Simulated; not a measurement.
How the bulk modulus of spinel ZnGa₂O₄ moves with the method

No measured value is used here.

```tsv
level (code)	value (GPa)	cell (Å³/atom)
LDA	205	10.02
PBE	169	10.77
PBEsol	187	10.36
r²SCAN	198	10.31
```

Each level is taken at its own relaxed cell. Cutoffs differ between the levels. The program's density-functional and Hartree–Fock values are scalar-relativistic unless marked +SOC, with PAW data made under PBE.

The program is a code for electronic structure.
